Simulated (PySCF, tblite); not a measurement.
**propargylamine (C₃H₅N): isotopologues and vibrational averages**

Aim: rotational constants, zero-point energies and shieldings of isotopologues of propargylamine (C₃H₅N) (`C#CCN`).

Programs: PySCF 2.14.0 with density-fitted response routines of our own, and tblite 0.8.0. All values are computed, except where a source is named. Atoms count from 0 throughout.

## Step 1: The starting structure

9 atoms, charge 0, multiplicity 1; geometry from: force field or distance geometry start.

Bonds of the start (Å): C0–C1 1.25, C0–H4 1.02, C1–C2 1.45, C2–H5 1.08, C2–H6 1.11, C2–N3 1.53, N3–H7 1.03, N3–H8 1.07.

## Step 2: GFN2-xTB relaxation, lowest of a short conformer search

The job: settings as JSON, then the geometry in Å.

```
{"job": {"xc": "GFN2-xTB", "basis": "xTB", "kind": "relax"}, "charge": 0, "multiplicity": 1}
C      2.014500     0.064000    -0.262200
C      0.813500    -0.221300    -0.085400
C     -0.542200    -0.622100     0.234900
N     -1.433200     0.559400    -0.152000
H      2.990200     0.335800    -0.402800
H     -0.768500    -0.821900     1.268600
H     -0.797700    -1.482800    -0.414000
H     -0.921300     0.970700    -0.944700
H     -1.301000     1.242100     0.656800
```

On the command line:

```sh
$ OMP_NUM_THREADS=1 python ens_run.py task.json out
```

One launch serves the whole session.

The program printed:

```text
step      E/eV     max force
  0    -320.63198    5.860
  1    -320.04444   17.667
  2    -320.90549    1.598
  3    -320.94176    0.907
  4    -320.99190    0.941
  5    -321.01406    0.705
  6    -321.02840    0.272
  7    -321.03285    0.188
  8    -321.03654    0.196
  9    -321.03809    0.145
 10    -321.03982    0.124
 11    -321.04171    0.146
 12    -321.04376    0.182
 13    -321.04554    0.154
 14    -321.04722    0.115
 15    -321.04925    0.166
 16    -321.05177    0.198
 17    -321.05442    0.189
 18    -321.05700    0.173
 19    -321.05928    0.152
 20    -321.06115    0.163
 21    -321.06245    0.124
 22    -321.06323    0.098
 23    -321.06389    0.101
 24    -321.06467    0.118
 25    -321.06531    0.097
 26    -321.06561    0.072
 27    -321.06586    0.053
 28    -321.06606    0.053
 29    -321.06650    0.093
 30    -321.06685    0.083
 31    -321.06715    0.042
 32    -321.06731    0.044
 33    -321.06748    0.044
 34    -321.06763    0.042
 35    -321.06770    0.021
 36    -321.06773    0.015
 37    -321.06775    0.017
 38    -321.06776    0.020
 39    -321.06778    0.012
 40    -321.06779    0.010
 41    -321.06779    0.010
 42    -321.06781    0.020
 43    -321.06783    0.026
 44    -321.06787    0.023
 45    -321.06789    0.016
 46    -321.06791    0.014
 47    -321.06792    0.015
 48    -321.06793    0.012
 49    -321.06793    0.005
 50    -321.06794    0.004
 51    -321.06794    0.004
```

Gain 0.436 eV; displacement 0.17 Å root mean square.

## Step 3: Tight optimisation and Hessian

The job: settings as JSON, then the geometry in Å.

```
{"job": {"xc": "PBE0", "basis": "pcSseg-1", "grid": 2, "temperatures": [298.15, 400], "kind": "geom"}, "charge": 0, "multiplicity": 1}
C      2.019956     0.061156    -0.192704
C      0.890287    -0.286862    -0.001765
C     -0.524881    -0.573145     0.195015
N     -1.400879     0.565423    -0.054757
H      3.024880     0.320297    -0.348009
H     -0.685001    -0.903921     1.227134
H     -0.825241    -1.384592    -0.477045
H     -1.286671     0.890522    -1.009608
H     -1.158204     1.335096     0.561021
```

The program printed:

```text
step   0  E = -4674.0293069 eV  max force = 0.68569
step   1  E = -4674.0483847 eV  max force = 0.54308
step   2  E = -4674.0521682 eV  max force = 0.37719
step   3  E = -4674.0533925 eV  max force = 0.04297
step   4  E = -4674.0534526 eV  max force = 0.01579
step   5  E = -4674.0534559 eV  max force = 0.00064
step   6  E = -4674.0534559 eV  max force = 0.00064
step   7  E = -4674.0534559 eV  max force = 0.00008
harmonic wavenumbers (cm-1): 206.7 267.6 387.5 553.2 700.2 718.0 865.6 893.4 967.8 1126.5 1184.8 1360.2 1385.9 1462.5 1659.8 2228.3 3056.6 3097.8 3484.5 3507.9 3592.1
```

Run time: 2.1 min. Hardware: 1 thread of AMD EPYC 9R45, shared host; peak memory 0.51 GiB.

## Step 4: Displacements along the modes, parent

The job: settings as JSON, then the geometry in Å.

```
{"job": {"xc": "PBE0", "basis": "pcSseg-1", "grid": 2, "temperatures": [298.15, 400], "kind": "vib", "mass_numbers": [12, 12, 12, 14, 1, 1, 1, 1, 1]}, "charge": 0, "multiplicity": 1}
C      2.053631     0.034591    -0.187680
C      0.896768    -0.246942    -0.013794
C     -0.523758    -0.545426     0.186968
N     -1.444617     0.556295    -0.048448
H      3.080104     0.280872    -0.341119
H     -0.667888    -0.908259     1.212397
H     -0.805576    -1.381706    -0.465056
H     -1.331875     0.896997    -1.000148
H     -1.202543     1.337553     0.556161
```

The program printed:

```text
mode    cm-1    km/mol   phi_rrr   E(+)/cm-1  E(-)/cm-1
  1    206.68     0.26      -4.8      38.28      38.61
  2    267.61    14.69     -12.6      63.34      64.52
  3    387.47    55.88       5.0      73.10      72.68
  4    553.19    28.66      -9.6      99.29     100.02
  5    700.22    47.34      -0.7     133.69     133.74
  6    717.97    41.45       6.7     136.59     136.17
  7    865.57   100.20     -89.4     154.12     160.71
  8    893.41     0.35       1.0     161.89     161.77
  9    967.78   105.58    -213.0     166.83     182.19
 10   1126.46    12.92    -313.0     191.87     214.41
 11   1184.82     0.06      -0.3     213.60     213.66
 12   1360.18    22.12       1.7     245.47     245.42
 13   1385.93     0.02       0.5     249.72     249.64
 14   1462.50     8.24      66.0     265.74     260.96
 15   1659.82    23.81     132.8     303.78     294.13
 16   2228.34     0.98     474.4     418.80     384.66
 17   3056.65    17.35    1341.3     601.07     504.65
 18   3097.77     7.28      -0.8     560.62     560.69
 19   3484.50    73.67   -1867.2     565.24     699.30
 20   3507.95     1.17   -1619.5     576.73     693.10
 21   3592.10     6.35       0.4     650.31     650.29
```

It took 2.3 min on 1 thread of AMD EPYC 9R45, shared host; peak memory 0.52 GiB.

## Step 5: Displacements along the modes, 2H at atom 4

Changed since step 4:

```diff
@@ -1,2 +1,2 @@
-{"job": {"xc": "PBE0", "basis": "pcSseg-1", "grid": 2, "temperatures": [298.15, 400], "kind": "vib", "mass_numbers": [12, 12, 12, 14, 1, 1, 1, 1, 1]}, "charge": 0, "multiplicity": 1}
+{"job": {"xc": "PBE0", "basis": "pcSseg-1", "grid": 2, "temperatures": [298.15, 400], "kind": "vib", "mass_numbers": [12, 12, 12, 14, 2, 1, 1, 1, 1]}, "charge": 0, "multiplicity": 1}
 C      2.053631     0.034591    -0.187680
```

The program printed:

```text
mode    cm-1    km/mol   phi_rrr   E(+)/cm-1  E(-)/cm-1
  1    196.97     0.30       4.3      36.66      36.34
  2    260.07    10.48     -11.9      60.21      61.29
  3    379.02    65.43       6.4      72.55      72.01
  4    523.59    44.45      -2.9      95.26      95.39
  5    551.52    18.03       0.8     101.86     101.81
  6    585.61     2.30     -17.4     105.31     106.61
  7    860.39    90.17      66.4     158.76     153.84
  8    892.94     0.08      -1.0     161.69     161.80
  9    961.96   114.89    -212.6     165.84     181.19
 10   1126.11    12.39    -313.8     191.78     214.38
 11   1184.48     0.16       0.3     213.60     213.54
 12   1359.93    21.62       2.2     245.45     245.36
 13   1385.93     0.02      -0.5     249.64     249.72
 14   1462.49     8.22     -65.9     260.96     265.73
 15   1659.79    23.87     132.8     303.77     294.12
 16   2068.24     1.82     378.4     386.34     359.10
 17   2725.65    47.37    -625.0     469.80     514.72
 18   3056.68    17.76    1341.1     601.07     504.66
 19   3097.77     7.27       0.8     560.69     560.62
 20   3507.94     1.08   -1620.4     576.70     693.13
 21   3592.10     6.35      -0.4     650.29     650.31
```

Wall time 2.2 min (1 thread of AMD EPYC 9R45, shared host); peak memory 0.52 GiB.

## Step 6: Displacements along the modes, 2H at atom 7

Changed since step 5:

```diff
@@ -1,2 +1,2 @@
-{"job": {"xc": "PBE0", "basis": "pcSseg-1", "grid": 2, "temperatures": [298.15, 400], "kind": "vib", "mass_numbers": [12, 12, 12, 14, 2, 1, 1, 1, 1]}, "charge": 0, "multiplicity": 1}
+{"job": {"xc": "PBE0", "basis": "pcSseg-1", "grid": 2, "temperatures": [298.15, 400], "kind": "vib", "mass_numbers": [12, 12, 12, 14, 1, 1, 1, 2, 1]}, "charge": 0, "multiplicity": 1}
 C      2.053631     0.034591    -0.187680
```

The program printed:

```text
mode    cm-1    km/mol   phi_rrr   E(+)/cm-1  E(-)/cm-1
  1    200.21     1.08      -2.5      37.19      37.36
  2    239.37    15.88      -7.2      56.11      56.92
  3    368.65    35.24      -0.7      67.58      67.59
  4    536.54    33.88     -11.2      96.31      97.16
  5    700.21    47.40       0.7     133.75     133.70
  6    717.96    41.27       7.0     136.60     136.17
  7    772.54    58.74    -105.1     136.40     144.06
  8    861.76    43.68     -40.2     155.08     158.02
  9    950.81    50.22     175.7     177.63     165.01
 10   1072.92    19.59     167.6     199.32     187.29
 11   1146.14     8.18     132.7     211.30     201.68
 12   1317.21     6.26     -31.1     236.22     238.52
 13   1359.28    16.10       4.6     245.44     245.17
 14   1462.44     8.71     -65.8     260.96     265.72
 15   1503.51    18.47      47.7     273.03     269.59
 16   2228.33     0.94    -474.4     384.66     418.80
 17   2590.57     2.95    1447.3     522.09     418.19
 18   3056.77    17.16   -1341.3     504.67     601.09
 19   3097.91     7.11      14.6     561.21     560.15
 20   3484.51    73.76    1868.1     699.33     565.21
 21   3551.81     4.11   -2324.7     563.18     729.93
```

It took 2.4 min on 1 thread of AMD EPYC 9R45, shared host; peak memory 0.52 GiB.

## Step 7: Displacements along the modes, 13C at atom 1, 2H at atom 4

Changed since step 6:

```diff
@@ -1,2 +1,2 @@
-{"job": {"xc": "PBE0", "basis": "pcSseg-1", "grid": 2, "temperatures": [298.15, 400], "kind": "vib", "mass_numbers": [12, 12, 12, 14, 1, 1, 1, 2, 1]}, "charge": 0, "multiplicity": 1}
+{"job": {"xc": "PBE0", "basis": "pcSseg-1", "grid": 2, "temperatures": [298.15, 400], "kind": "vib", "mass_numbers": [12, 13, 12, 14, 2, 1, 1, 1, 1]}, "charge": 0, "multiplicity": 1}
 C      2.053631     0.034591    -0.187680
```

The program printed:

```text
mode    cm-1    km/mol   phi_rrr   E(+)/cm-1  E(-)/cm-1
  1    195.27     0.29       4.7      36.36      36.02
  2    257.42     9.43     -11.5      58.70      59.73
  3    375.04    65.41      -6.9      71.81      72.41
  4    518.22    42.16      -1.7      93.89      94.09
  5    550.15    18.93       0.8     101.71     101.67
  6    578.35     3.79     -15.1     104.40     105.54
  7    858.67    87.31      58.5     158.11     153.77
  8    890.28     0.06      -1.0     161.23     161.34
  9    959.86   118.13    -216.0     165.36     180.96
 10   1125.99    12.30    -314.2     191.74     214.37
 11   1182.37     0.18       0.3     213.23     213.17
 12   1359.56    21.66       1.7     245.36     245.31
 13   1385.74     0.02      -0.5     249.60     249.69
 14   1462.47     8.19     -65.9     260.96     265.73
 15   1659.79    23.87     132.8     303.77     294.12
 16   2027.87     1.25     368.0     378.68     352.19
 17   2712.73    47.89    -691.3     465.19     514.89
 18   3056.67    17.73    1341.1     601.07     504.66
 19   3097.77     7.27       0.8     560.69     560.62
 20   3507.94     1.08   -1620.4     576.70     693.13
 21   3592.10     6.35      -0.4     650.29     650.31
```

Run time: 2.3 min. Hardware: 1 thread of AMD EPYC 9R45, shared host; peak memory 0.52 GiB.

## Step 8: Displacements along the modes, 2H at atom 5

Changed since step 7:

```diff
@@ -1,2 +1,2 @@
-{"job": {"xc": "PBE0", "basis": "pcSseg-1", "grid": 2, "temperatures": [298.15, 400], "kind": "vib", "mass_numbers": [12, 13, 12, 14, 2, 1, 1, 1, 1]}, "charge": 0, "multiplicity": 1}
+{"job": {"xc": "PBE0", "basis": "pcSseg-1", "grid": 2, "temperatures": [298.15, 400], "kind": "vib", "mass_numbers": [12, 12, 12, 14, 1, 2, 1, 1, 1]}, "charge": 0, "multiplicity": 1}
 C      2.053631     0.034591    -0.187680
```

The program printed:

```text
mode    cm-1    km/mol   phi_rrr   E(+)/cm-1  E(-)/cm-1
  1    205.48     0.25      -5.2      38.04      38.40
  2    265.02    12.52     -10.7      60.76      61.77
  3    370.13    55.38       6.9      71.18      70.61
  4    550.21    28.68       8.9      99.47      98.78
  5    700.15    46.91       0.3     133.70     133.68
  6    717.97    41.51       6.7     136.59     136.17
  7    802.19     3.02      19.6     145.55     144.16
  8    857.59    50.92      14.0     155.50     154.57
  9    894.02    90.19      73.7     164.23     158.88
 10   1021.17    67.59    -127.1     179.38     188.58
 11   1123.55    10.90    -260.8     193.16     211.94
 12   1241.15     8.67      76.9     226.48     220.95
 13   1308.01     8.26      25.1     236.96     235.14
 14   1377.97     7.22     -10.5     248.04     248.88
 15   1658.67    24.82     134.6     303.64     293.86
 16   2227.77     1.44    -467.4     384.79     418.43
 17   2261.89     8.43   -1219.8     366.35     453.97
 18   3077.96    11.96    1970.5     630.54     489.15
 19   3484.50    73.60   -1867.1     565.24     699.29
 20   3507.90     1.24    1619.9     693.11     576.71
 21   3592.02     6.45       3.4     650.41     650.17
```

It took 2.2 min on 1 thread of AMD EPYC 9R45, shared host; peak memory 0.52 GiB.

## Step 9: Vibrational averages by isotopologue

The job: settings as JSON, then the geometry in Å.

```
{"job": {"xc": "PBE0", "basis": "pcSseg-1", "grid": 2, "temperatures": [298.15, 400], "kind": "iso"}, "charge": 0, "multiplicity": 1}
C      2.053631     0.034591    -0.187680
C      0.896768    -0.246942    -0.013794
C     -0.523758    -0.545426     0.186968
N     -1.444617     0.556295    -0.048448
H      3.080104     0.280872    -0.341119
H     -0.667888    -0.908259     1.212397
H     -0.805576    -1.381706    -0.465056
H     -1.331875     0.896997    -1.000148
H     -1.202543     1.337553     0.556161
```

The program printed:

```text
parent
  Be/MHz 30122.485 4606.88 4185.541
  B0/MHz 30029.365 4585.098 4161.825
  ZPE/cm-1 16353.5
  <sigma>(0 K)/ppm 106.109 92.896 146.857 215.526 28.807 27.408 27.398 30.167 30.154
2H at atom 4
  Be/MHz 29500.58 4280.815 3903.942
  B0/MHz 29423.628 4261.787 3883.069
  ZPE/cm-1 15719.6
  <sigma>(0 K)/ppm 106.444 93.459 146.885 215.547 28.955 27.410 27.400 30.170 30.156
2H at atom 7
  Be/MHz 27422.553 4489.415 4072.225
  B0/MHz 27338.355 4468.147 4049.046
  ZPE/cm-1 15609.7
  <sigma>(0 K)/ppm 106.111 92.910 146.971 216.353 28.809 27.419 27.408 30.294 30.187
13C at atom 1, 2H at atom 4
  Be/MHz 29446.588 4262.602 3887.85
  B0/MHz 29371.315 4243.661 3867.097
  ZPE/cm-1 15677.1
  <sigma>(0 K)/ppm 106.485 93.482 146.903 215.564 28.955 27.410 27.400 30.171 30.157
2H at atom 5
  Be/MHz 26480.008 4554.165 4108.269
  B0/MHz 26377.064 4532.986 4085.033
  ZPE/cm-1 15622.6
  <sigma>(0 K)/ppm 106.119 92.899 147.151 215.729 28.813 27.550 27.413 30.176 30.167
```

Rotational constants (MHz) at equilibrium and in the ground state:

| isotopologue | Be | B0 | zero-point change (cm⁻¹) |
| --- | --- | --- | --- |
| parent | 30122.5, 4606.9, 4185.5 | 30029.4, 4585.1, 4161.8 | 0.0 |
| 2H at atom 4 | 29500.6, 4280.8, 3903.9 | 29423.6, 4261.8, 3883.1 | -633.9 |
| 2H at atom 7 | 27422.6, 4489.4, 4072.2 | 27338.4, 4468.1, 4049.0 | -743.7 |
| 13C at atom 1, 2H at atom 4 | 29446.6, 4262.6, 3887.8 | 29371.3, 4243.7, 3867.1 | -676.3 |
| 2H at atom 5 | 26480.0, 4554.2, 4108.3 | 26377.1, 4533.0, 4085.0 | -730.8 |

Shieldings of the first species (ppm): at equilibrium, the vibrational parts at 0 K, and the averages:

| atom | equilibrium | anharmonic | harmonic | 0 K | 298.15 K | 400 K |
| --- | --- | --- | --- | --- | --- | --- |
| C0 | 109.18 | 0.12 | -3.18 | 106.11 | 105.54 | 105.14 |
| C1 | 96.63 | -0.05 | -3.69 | 92.90 | 92.40 | 91.92 |
| C2 | 151.16 | -1.18 | -3.13 | 146.86 | 146.66 | 146.52 |
| N3 | 225.34 | 1.32 | -11.13 | 215.53 | 215.19 | 215.07 |
| H4 | 29.46 | 0.20 | -0.85 | 28.81 | 28.78 | 28.75 |
| H5 | 28.11 | -0.19 | -0.51 | 27.41 | 27.40 | 27.39 |
| H6 | 28.11 | -0.21 | -0.51 | 27.40 | 27.38 | 27.37 |
| H7 | 30.92 | 0.13 | -0.88 | 30.17 | 30.14 | 30.12 |
| H8 | 30.93 | 0.12 | -0.89 | 30.15 | 30.12 | 30.10 |

Isotope effects on the shieldings at 0 K (ppb; positive means more shielded):

| atom | 2H at atom 4 | 2H at atom 7 | 13C at atom 1, 2H at atom 4 | 2H at atom 5 |
| --- | --- | --- | --- | --- |
| C0 | 336 | 3 | 377 | 10 |
| C1 | 564 | 14 | 586 | 4 |
| C2 | 28 | 115 | 46 | 294 |
| N3 | 21 | 827 | 38 | 203 |
| H4 | 147 | 2 | 148 | 6 |
| H5 | 2 | 11 | 2 | 142 |
| H6 | 1 | 10 | 2 | 15 |
| H7 | 2 | 127 | 3 | 8 |
| H8 | 2 | 33 | 3 | 13 |

## Step 10: What came out

```
                  quantity                        value
               point group                           Cs
   B0 of the first species  30029.4, 4585.1, 4161.8 MHz
         zero-point energy                   16353 cm⁻¹
zero-point change of σ(N3)                    -9.81 ppm
```

Zero-point motion changes the shielding of N3 most, by -9.81 ppm. The largest secondary isotope effect is 827 ppb on N3, 1 bond from the change (2H at atom 7). The job flags a low mode; perturbation theory is less sure for low modes. Internal rotors are held in one well.
